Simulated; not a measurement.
# How the band gap of Cs2AgBiBr6 (Fm-3m, No. 225) moves with the method

No measured value is used here.

```json
[
 {"level (code)": "LDA", "value (eV)": "0.95", "cell (Å³/atom)": "33.24"},
 {"level (code)": "PBEsol", "value (eV)": "1.10", "cell (Å³/atom)": "35.00"},
 {"level (code)": "r²SCAN", "value (eV)": "1.67", "cell (Å³/atom)": "36.50"},
 {"level (code)": "dielectric-dependent PBEsol hybrid", "value (eV)": "2.15", "cell (Å³/atom)": "35.00"},
 {"level (code)": "HSE06", "value (eV)": "2.22", "cell (Å³/atom)": "37.20"}
]
```

Computed values are for a static lattice. Spin–orbit coupling is included only where a level's name says +SOC; with heavier elements it mostly lowers gaps and can invert bands.  The dielectric-dependent PBEsol hybrid took an exact-exchange fraction of 0.182 (1/ε∞ as computed). Values are at the level's own relaxed cell; dielectric-dependent PBEsol hybrid at the PBEsol cell. Cutoffs and k meshes differ between the levels. The program's density-functional and Hartree–Fock values are scalar-relativistic unless marked +SOC, with PAW data made under PBE.

The program is an electronic-structure code.
